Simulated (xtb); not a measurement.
xtb was given this input for the 2-furyl anion, set to an excited quintet state (four unpaired electrons) and not to its closed-shell singlet ground state:
```
$ xtb mol.xyz --gfn 0 --chrg -1 --uhf 4 --json

# file mol.xyz
8

O     -0.00434124     0.04793050     1.16904018
C      0.01699507     1.22054995     0.39478422
C     -0.01760528    -1.04457952     0.36698234
C      0.01553600     0.75294446    -0.91996930
C     -0.00610386    -0.66403323    -0.93846348
H     -0.03459745    -2.01935969     0.83917224
H      0.02893664     1.37399554    -1.81376634
H     -0.01254091    -1.32736979    -1.79773000
```

**Question.** What partial charges in atom order does GFN0-xTB in xtb 6.7.1 give?

**Answer.** O1 -0.41, C2 -0.19, C3 0.06, C4 -0.06, C5 -0.24, H6 -0.08, H7 -0.06, H8 -0.03

**Question.** What is the computed total energy (GFN0-xTB)?

**Answer.** -14.366107 Ha
